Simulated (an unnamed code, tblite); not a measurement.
Spin states of C₅, each relaxed with PBE-D4/def2-SVP in the unnamed code. Electronic energies in the gas phase.

The xTB rows come from tblite. HSE06 is defined as in plane-wave codes, on full-range PBE exchange. HOMO above LUMO, or a gap near zero within one spin, warns that the state may not be the lowest or that an electron is smeared out. The structure comes from a short search, and lower isomers may exist.

Singlet geometry (D∞h within 0.1 Å):

```tsv
atom	x (Å)	y (Å)	z (Å)
C1	-0.0008	-0.0005	0.0001
C2	0.0360	-0.3921	-2.5747
C3	-0.0342	0.3921	2.5747
C4	-0.0186	0.1971	1.2830
C5	0.0177	-0.1965	-1.2831
```

Triplet geometry:

```xyz
5

C     0.036    0.023    0.036
C     1.854   -1.623   -0.807
C    -1.822    1.643    0.839
C    -0.960    0.801    0.381
C     0.891   -0.844   -0.448
```

Quintet geometry (D∞h within 0.1 Å):

Cartesian coordinates in Å:
```
C 0.000 0.000 0.000
C 1.431 2.078 -0.540
C -1.431 -2.078 0.540
C -0.727 -1.056 0.274
C 0.727 1.056 -0.274
```

⟨S²⟩: triplet 2.23 at PBE0-D4/def2-TZVP (pure 2.00), quintet 6.25 at PBE0-D4/def2-TZVP (pure 6.00).

Run but left out: HF/STO-3G (singlet: restricted singlet, unstable in another Hartree–Fock run and untested here); HF/def2-TZVP, HF/def2-TZVPP (singlet: restricted singlet, unstable towards broken spin symmetry); BHLYP-D4/def2-TZVP, B2PLYP/def2-TZVP, MP2/def2-TZVP, MP2/def2-TZVPP, CCSD/def2-TZVPP, CCSD(T)/def2-TZVPP (triplet: ⟨S²⟩ 2.39 to 3.37, where a pure state has 2.00); BHLYP-D4/def2-TZVP, B2PLYP/def2-TZVP, MP2/def2-TZVP, MP2/def2-TZVPP, CCSD/def2-TZVPP, CCSD(T)/def2-TZVPP (quintet: ⟨S²⟩ 6.34 to 7.04, where a pure state has 6.00).

Only these spin states were relaxed.

(1) Estimate which spin state lies lowest at each of these levels, and by how much: GFN1-xTB; GFN2-xTB; LDA (SPW92)/def2-TZVP; PBE-D4/def2-TZVP; revPBE-D4/def2-TZVP; r2SCAN-D4/def2-TZVP; PBE0-D4/def2-TZVP; HSE06-D4/def2-TZVP.

## Answers

(1) 
```csv
level,triplet − singlet (kJ/mol),quintet − singlet (kJ/mol),lowest of these,remarks
GFN1-xTB,144.5,326.3,singlet,–
GFN2-xTB,152.0,342.7,singlet,–
LDA (SPW92)/def2-TZVP,181.4,318.3,singlet,gap within one spin near zero (triplet)
PBE-D4/def2-TZVP,182.3,309.1,singlet,–
revPBE-D4/def2-TZVP,183.4,308.6,singlet,spin-contaminated (⟨S²⟩ 6.12) (quintet)
r2SCAN-D4/def2-TZVP,176.9,235.8,singlet,"spin-contaminated (⟨S²⟩ 2.23) (triplet), spin-contaminated (⟨S²⟩ 6.27) (quintet)"
PBE0-D4/def2-TZVP,186.2,256.9,singlet,"spin-contaminated (⟨S²⟩ 2.23) (triplet), spin-contaminated (⟨S²⟩ 6.25) (quintet)"
HSE06-D4/def2-TZVP,188.2,260.4,singlet,"spin-contaminated (⟨S²⟩ 2.21) (triplet), spin-contaminated (⟨S²⟩ 6.24) (quintet)"
```

Change of the quintet − singlet gap on mixing in exact exchange, in kJ/mol: PBE to PBE0 (25 % exact exchange) -52.3. The xTB methods have no spin-polarisation term.

Run times (inputs of 5 atoms) on Arm Neoverse V2, for example: revPBE-D4/def2-TZVP single point in the unnamed code (3 runs), 0.8 to 3.5 s each on 4 threads; PBE-D4/def2-TZVP single point in the unnamed code (3 runs), 0.75 to 3.6 s each on 4 threads; PBE0-D4/def2-TZVP single point in the unnamed code (3 runs), 1 to 4.2 s each on 4 threads; r2SCAN-D4/def2-TZVP single point in the unnamed code (3 runs), 1.6 to 7.5 s each on 4 threads; PBE-D4/def2-SVP relaxation in the unnamed code (3 runs), 1.3 s to 1.8 min each on 4 threads. Each time covers all that its run computed. The hosts were shared, so the times are rough. The unnamed code was a development build.
